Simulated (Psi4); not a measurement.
**CO2 (carbon dioxide): B3LYP/6-31G(d) (spherical functions)**

What is the vertical singlet–triplet gap of CO2 (carbon dioxide) at B3LYP/6-31G* (spherical functions)? 

The results are computed with Psi4 1.11.

**1. The structure to begin with**

CO2: 3 atoms, total charge 0, spin state singlet. As SMILES, `O=C=O`. The shape is that of a PBE0-D4/def2-TZVP optimisation.

Bond lengths: O1–C2 1.157 Å, C2–O3 1.157 Å. Angles: O1–C2–O3 180.0°.

**2. Energy and forces at B3LYP/6-31G(d) (spherical functions)**

job.json reads:

```json
{
  "schema_name": "qcschema_input",
  "schema_version": 1,
  "molecule": {
    "schema_name": "qcschema_molecule",
    "schema_version": 2,
    "symbols": ["O", "C", "O"],
    "geometry": [0.70226002, -2.06339196, 0.16673054, 0.00022677, 9.449e-05, 0.00013228, -0.70250569, 2.06329747, -0.16684392],
    "molecular_charge": 0,
    "molecular_multiplicity": 1,
    "fix_symmetry": "c1"
  },
  "driver": "gradient",
  "model": {
    "method": "b3lyp",
    "basis": "6-31G*"
  },
  "keywords": {
    "puream": true,
    "e_convergence": 1e-09,
    "d_convergence": 1e-08,
    "scf_type": "pk",
    "dft_radial_points": 99,
    "dft_spherical_points": 590,
    "scf_properties": ["DIPOLE", "MAYER_INDICES", "LOWDIN_CHARGES"]
  }
}
```

Started as:

```bash
$ psi4 --qcschema job.json -n 1 --memory 2200MB
```

stdout:

```text
[...]
  Running in c1 symmetry.
[...]
  Nuclear repulsion =   58.554711799711953
[...]
  Multiplicity = 1
[...]
  Nalpha       = 11
  Nbeta        = 11
[...]
    Number of basis functions: 42
[...]
   @RKS iter   1:  -188.44788995576269   -2.27796e-01   1.44426e-02 ADIIS/DIIS
[...]
   @RKS iter   9:  -188.57688319388336   -1.98952e-13   8.76525e-10 DIIS
[...]
    Orbital Energies [Eh]
    ---------------------
    Doubly Occupied:
       1A    -19.230316     2A    -19.230284     3A    -10.378783
       4A     -1.166145     5A     -1.125023     6A     -0.559101
       7A     -0.516691     8A     -0.516691     9A     -0.516363
      10A     -0.369859    11A     -0.369859
[...]
  @RKS Final Energy:  -188.57688319388336
   => Energetics <=
    Nuclear Repulsion Energy =             58.5547117997119528
    One-Electron Energy =                -373.1923429019220748
    Two-Electron Energy =                 144.3149228670743867
    DFT Exchange-Correlation Energy =     -18.2541749587476687
    Empirical Dispersion Energy =           0.0000000000000000
    VV10 Nonlocal Energy =                  0.0000000000000000
    Total Energy =                       -188.5768831938833614
[...]
 Multipole Moments:
 ------------------------------------------------------------------------------------
     Multipole            Electronic (a.u.)      Nuclear  (a.u.)        Total (a.u.)
 ------------------------------------------------------------------------------------
 L = 1.  Multiply by 2.5417464519 to convert [e a0] to [Debye]
 Dipole X            :          0.0002093           -0.0000006            0.0002088
 Dipole Y            :          0.0000877           -0.0000002            0.0000875
 Dipole Z            :         -0.0000000            0.0000000           -0.0000000
 Magnitude           :                                                    0.0002264
[...]
  -Total Gradient:
     Atom            X                  Y                   Z
    ------   -----------------  -----------------  -----------------
       1       -0.009265585337     0.027231199651    -0.000000000000
       2        0.000043358900     0.000030707884    -0.000000000000
       3        0.009222246196    -0.027261900910     0.000000000000
[...]
```

The result, in JSON:

```text
{
 "driver": "gradient",
 "model": {
  "method": "b3lyp",
  "basis": "6-31G*"
 },
 "success": true,
 "return_result": [-0.009265585336641013, 0.027231199650636473, -9.217800295516875e-14, 4.3358900227448156e-05, 3.070788433291213e-05, -2.5220896859097668e-14, 0.009222246195912831, -0.027261900910005576, 7.38787152261548e-14],
 "properties": {
  "calcinfo_nbasis": 42,
  "calcinfo_nmo": 42,
  "calcinfo_nalpha": 11,
  "calcinfo_nbeta": 11,
  "calcinfo_natom": 3,
  "nuclear_repulsion_energy": 58.55471179971195,
  "return_energy": -188.57688319388336,
  "return_gradient": [-0.009265585336641013, 0.027231199650636473, -9.217800295516875e-14, 4.3358900227448156e-05, 3.070788433291213e-05, -2.5220896859097668e-14, 0.009222246195912831, -0.027261900910005576, 7.38787152261548e-14],
  "scf_one_electron_energy": -373.1923429019221,
  "scf_two_electron_energy": 144.3149228670744,
  "scf_xc_energy": -18.25417495874767,
  "scf_dipole_moment": [0.0002087844568167685, 8.754928787313432e-05, -8.947528084444271e-16],
  "scf_total_energy": -188.57688319388336,
  "scf_total_gradient": [-0.009265585336641013, 0.027231199650636473, -9.217800295516875e-14, 4.3358900227448156e-05, 3.070788433291213e-05, -2.5220896859097668e-14, 0.009222246195912831, -0.027261900910005576, 7.38787152261548e-14],
  "scf_iterations": 9
 }
}
```

Run time: 8.7 s. Hardware: 1 thread of Intel Xeon at 2.50GHz (Skylake/Cascade Lake), shared host; peak memory 0.4 GiB.

**3. The triplet: a single-point energy at UB3LYP/6-31G(d) (spherical functions)**

job.py reads:

```python
import psi4

psi4.set_memory('2200 MB')
psi4.set_num_threads(1)
psi4.core.set_output_file('psi4.out', False)

geom = psi4.geometry("""
0 3
O      0.371620    -1.091900     0.088230
C      0.000120     0.000050     0.000070
O     -0.371750     1.091850    -0.088290
units angstrom
symmetry c1
no_reorient
no_com
""")

options = {'reference': 'uks', 'puream': True, 'e_convergence': 1e-09, 'd_convergence': 1e-08, 'scf_type': 'pk', 'dft_radial_points': 99, 'dft_spherical_points': 590, 'maxiter': 100}
psi4.set_options(options)

energy_value, wavefunction = psi4.energy("b3lyp/6-31G*", return_wfn=True)
psi4.oeprop(wavefunction, "QUADRUPOLE", "WIBERG_LOWDIN_INDICES", "MULLIKEN_CHARGES", title="B3LYP")
print(f'b3lyp/6-31G* energy: {energy_value:.10f} Eh')
```

Started as:

```bash
$ python job.py
```

psi4.out, shortened:

```text
[...]
  Running in c1 symmetry.
[...]
  Nuclear repulsion =   58.554711849314685
[...]
  Multiplicity = 3
[...]
  Nalpha       = 12
  Nbeta        = 10
[...]
    Number of basis functions: 42
[...]
   @UKS iter   1:  -188.22539640560217   -5.30208e-03   8.84892e-03 DIIS/ADIIS
[...]
   @UKS iter  11:  -188.28390038919392   -1.02318e-12   7.87435e-09 DIIS
[...]
   @S^2 Observed:                2.003975989E+00
[...]
  @UKS Final Energy:  -188.28390038919392
   => Energetics <=
    Nuclear Repulsion Energy =             58.5547118493146854
    One-Electron Energy =                -372.9070490869053742
    Two-Electron Energy =                 144.3527456986927575
    DFT Exchange-Correlation Energy =     -18.2843088502959894
    Empirical Dispersion Energy =           0.0000000000000000
    VV10 Nonlocal Energy =                  0.0000000000000000
    Total Energy =                       -188.2839003891939171
[...]
 Multipole Moments:
 ------------------------------------------------------------------------------------
     Multipole            Electronic (a.u.)      Nuclear  (a.u.)        Total (a.u.)
 ------------------------------------------------------------------------------------
 L = 1.  Multiply by 2.5417464519 to convert [e a0] to [Debye]
 Dipole X            :         -0.0001523           -0.0006047           -0.0007571
 Dipole Y            :         -0.0001107           -0.0001890           -0.0002997
 Dipole Z            :         -0.0002952           -0.0001134           -0.0004086
 Magnitude           :                                                    0.0009110
 L = 2.  Multiply by 1.3450342976 to convert [e a0^2] to [Debye ang]
 Quadrupole XX       :        -19.0430770            7.8934673          -11.1496097
 Quadrupole XY       :         23.8204058          -23.1881270            0.6322788
[...]
  Mulliken Charges: (a.u.)
   Center  Symbol    Alpha    Beta     Spin     Total
       1     O     4.42545  3.73530  0.69015 -0.16075
       2     C     3.14911  2.52939  0.61973  0.32150
       3     O     4.42544  3.73531  0.69013 -0.16075
   Total alpha = 12.00000, Total beta = 10.00000, Total charge =  0.00000
  Wiberg Bond Indices using Orthogonal Lowdin Orbitals:
  Total Bond Index:
  Irrep: 1 Size: 3 x 3
[...]
```

The script printed:

```text
b3lyp/6-31G* energy: -188.2839003892 Eh
```

Wall time 14 s (1 thread of Intel Xeon at 2.50GHz (Skylake/Cascade Lake), shared host); peak memory 0.4 GiB.

**4. Summary of results**

Level: B3LYP/6-31G* (spherical functions).

| quantity | value |
| --- | --- |
| singlet: total energy | -188.57688 Eh |
| singlet: dipole moment | 0.00 D |
| singlet: HOMO energy | -10.06 eV |
| singlet: LUMO energy | 1.06 eV |
| singlet: HOMO–LUMO gap | 11.12 eV |
| singlet: largest force on an atom | 1.480 eV/Å |
| triplet: total energy | -188.28390 Eh |
| triplet: dipole moment | 0.00 D |
| triplet: HOMO energy (highest over α and β) | -1.97 eV |
| triplet: ⟨S²⟩ | 2.004 |
| vertical energy of the triplet above the singlet | 7.972 eV |

**Reading.** At this shape the triplet lies 7.97 eV (184 kcal/mol) above the singlet. The largest force (singlet) is 1.48 eV/Å: the shape isn't a stationary point for this species at this level. Mulliken charges (triplet) run from -0.16 on O1 to +0.32 on C2; they depend strongly on the basis.
